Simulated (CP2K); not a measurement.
# C2HF2O+ (SMILES [O+]#CC(F)F) at PM3

Aim: the vertical singlet–triplet gap of C2HF2O+ at PM3, from 2 runs. 

The results are computed with CP2K 2026.2.

2 further runs of the same task are left out: 1 that didn't finish, 1 set aside as unsound or not needed.

## (1) The system as given

C2HF2O+: 6 atoms, total charge +1, spin state singlet. As SMILES, `[O+]#CC(F)F`. Geometry: relaxed at GFN2-xTB.

Bond lengths: O1–C2 1.101 Å, C2–C3 1.487 Å, C3–F4 1.328 Å, C3–F5 1.328 Å, C3–H6 1.126 Å. Angles: O1–C2–C3 178.1°, C2–C3–F4 109.2°, C2–C3–F5 109.1°, F4–C3–F5 110.8°, C2–C3–H6 108.6°, F4–C3–H6 109.5°, F5–C3–H6 109.5°.

## (2) The energy at PM3

File job.inp:

```
&FORCE_EVAL
 METHOD Quickstep
 &DFT
  CHARGE 1
  &QS
   METHOD PM3
   EPS_DEFAULT 1.0E-10
   &SE
    &COULOMB
     CUTOFF [angstrom] 50
     RC_RANGE [angstrom] 0
    &END COULOMB
    &EXCHANGE
     CUTOFF [angstrom] 50
     RC_RANGE [angstrom] 0
    &END EXCHANGE
   &END SE
  &END QS
  &POISSON
   PERIODIC NONE
   POISSON_SOLVER ANALYTIC
  &END POISSON
  # SCF settings
  &SCF
   SCF_GUESS ATOMIC
   EPS_SCF 1.0E-07
   MAX_SCF 100
   ADDED_MOS 2
   &DIAGONALIZATION
    ALGORITHM STANDARD
   &END DIAGONALIZATION
   &MIXING
    METHOD DIRECT_P_MIXING
    ALPHA 0.4
   &END MIXING
  &END SCF
  # extra output
  &PRINT
   &MOMENTS
    PERIODIC F
    REFERENCE COM
    MAX_MOMENT 1
   &END MOMENTS
   &MO ON
    ENERGIES T
    OCCUPATION_NUMBERS T
    NDIGITS 6
    &EACH
     QS_SCF 0
    &END EACH
    ADD_LAST NUMERIC
   &END MO
   &HIRSHFELD OFF
   &END HIRSHFELD
  &END PRINT
 &END DFT
 # structure
 &SUBSYS
  # vacuum box
  &CELL
   ABC 12.1 13.1 11.8
   PERIODIC NONE
  &END CELL
  &COORD
   O      0.465450    -1.990730     0.542440
   C      0.222310    -0.955890     0.253920
   C     -0.102610     0.454570    -0.088660
   F     -1.300550     0.501570    -0.659340
   F      0.828580     0.929270    -0.908460
   H     -0.113180     1.061200     0.860100
  &END COORD
  &TOPOLOGY
   &CENTER_COORDINATES
   &END CENTER_COORDINATES
  &END TOPOLOGY
 &END SUBSYS
&END FORCE_EVAL

&GLOBAL
 PROJECT job
 RUN_TYPE ENERGY
 PRINT_LEVEL MEDIUM
&END GLOBAL
```

Started as:

```sh
$ OMP_NUM_THREADS=1 cp2k.psmp job.inp > job.out
```

Output (excerpt; [...] marks lines left out):

```text
CP2K| version string:                                       CP2K version 2026.2
[...]
 GLOBAL| Method name                                                        CP2K
[...]
 GLOBAL| Run type                                                         ENERGY
[...]
                             - Atoms:                                          6
[...]
                             - Spherical basis functions:                     21
[...]
 Number of electrons:                                                         28
[...]
     1 P_Mix/Diag. 0.40E+00    0.0     0.78076316       -46.4356240874 -4.64E+01
[...]
    19 DIIS/Diag.  0.55E-07    0.0     0.00000008       -52.0700069504 -6.39E-14
  *** SCF run converged in    19 steps ***
  Core-core repulsion energy [eV]:                           2037.37026150501606
  Core Hamiltonian energy [eV]:                             -2350.46312477765878
  Two-electron integral energy [eV]:                        -2207.60816653781922
  Electronic energy [eV]:                                   -3454.26720804656861
  Total energy [eV]:                                        -1416.89694654155232
  Atomic reference energy [eV]:                              1421.21105646087631
  Heat of formation [kcal/mol]:                                99.48574602887510
[...]
 SE_DIPOLE| Moment [Debye]         -0.94859422       2.75905786      -3.37795404
 SE_DIPOLE| Derivative [a.u.]       0.00000000       0.00000000       0.00000000
 ENERGY| Total FORCE_EVAL ( QS ) energy [hartree]            -52.070006950424393
[...]
```

Wall time 0.26 s (1 thread of Arm Neoverse V1, shared host).

## (3) The triplet

File run.inp:

```
&GLOBAL
  PROJECT_NAME run
  RUN_TYPE ENERGY
  PRINT_LEVEL MEDIUM
&END

&FORCE_EVAL
  METHOD QUICKSTEP
  &DFT
    CHARGE 1
    MULTIPLICITY 3
    SPIN_POLARIZED T
    ! Quickstep
    &QS
      METHOD PM3
      EPS_DEFAULT 1.0E-10
      &SE
        &COULOMB
          CUTOFF [angstrom] 50
          RC_RANGE [angstrom] 0
        &END
        &EXCHANGE
          CUTOFF [angstrom] 50
          RC_RANGE [angstrom] 0
        &END
      &END
    &END
    ! isolated system
    &POISSON
      PERIODIC NONE
      POISSON_SOLVER ANALYTIC
    &END
    ! SCF settings
    &SCF
      SCF_GUESS ATOMIC
      EPS_SCF 1.0E-07
      MAX_SCF 30
      &OT
        MINIMIZER DIIS
        PRECONDITIONER FULL_ALL
      &END
      &OUTER_SCF
        EPS_SCF 1.0E-07
        MAX_SCF 10
      &END
    &END
    ! extra output
    &PRINT
      &MOMENTS
        PERIODIC F
        REFERENCE COM
        MAX_MOMENT 1
      &END
      &MO_CUBES
        NLUMO 1
        NHOMO -1
        WRITE_CUBE F
      &END
      &HIRSHFELD OFF
      &END
    &END
  &END
  ! structure
  &SUBSYS
    ! vacuum box
    &CELL
      ABC 12.1 13.1 11.8
      PERIODIC NONE
    &END
    &COORD
      O      0.465450    -1.990730     0.542440
      C      0.222310    -0.955890     0.253920
      C     -0.102610     0.454570    -0.088660
      F     -1.300550     0.501570    -0.659340
      F      0.828580     0.929270    -0.908460
      H     -0.113180     1.061200     0.860100
    &END
    &TOPOLOGY
      &CENTER_COORDINATES
      &END
    &END
  &END
&END
```

Started as:

```sh
$ OMP_NUM_THREADS=1 cp2k.psmp run.inp > run.out
```

Output (excerpt; [...] marks lines left out):

```text
CP2K| version string:                                       CP2K version 2026.2
[...]
 GLOBAL| Method name                                                        CP2K
[...]
 GLOBAL| Run type                                                         ENERGY
[...]
                             - Atoms:                                          6
[...]
                             - Spherical basis functions:                     21
[...]
 Number of electrons:                                                         15
[...]
     1 OT DIIS     0.15E+00    0.0     0.19532916       -47.0870471237 -4.71E+01
[...]
    26 OT DIIS     0.15E+00    0.0     0.00000007       -51.8878721798 -8.41E-12
  *** SCF run converged in    26 steps ***
  Core-core repulsion energy [eV]:                           2037.37026150501606
  Core Hamiltonian energy [eV]:                             -2339.04930373545312
  Two-electron integral energy [eV]:                        -2220.52353031070697
  Electronic energy [eV]:                                   -3449.31106889080684
  Total energy [eV]:                                        -1411.94080738579055
  Atomic reference energy [eV]:                              1421.21105646087631
  Heat of formation [kcal/mol]:                               213.77703914714510
[...]
 SE_DIPOLE| Moment [Debye]         -0.27645262      -0.27509528      -2.85225242
 SE_DIPOLE| Derivative [a.u.]       0.00000000       0.00000000       0.00000000
 *** WARNING in qs_scf_post_se.F:140 :: Printing of MO cube files not ***
 *** implemented for Semi-Empirical method.                           ***
 ENERGY| Total FORCE_EVAL ( QS ) energy [hartree]            -51.887872179848671
[...]
```

Wall time 1.1 s (1 thread of Arm Neoverse V1, shared host).

## (4) What came out

Level: PM3.

| quantity | value |
| --- | --- |
| singlet: total energy | -52.07001 Eh |
| singlet: HOMO energy | -19.89 eV |
| singlet: LUMO energy | -7.59 eV |
| singlet: HOMO–LUMO gap | 12.29 eV |
| singlet: heat of formation | 99.5 kcal/mol |
| triplet: total energy | -51.88787 Eh |
| triplet: heat of formation | 213.8 kcal/mol |
| vertical energy of the triplet above the singlet | 4.956 eV |

In words: At this shape the triplet lies 4.96 eV (478 kJ/mol) above the singlet.
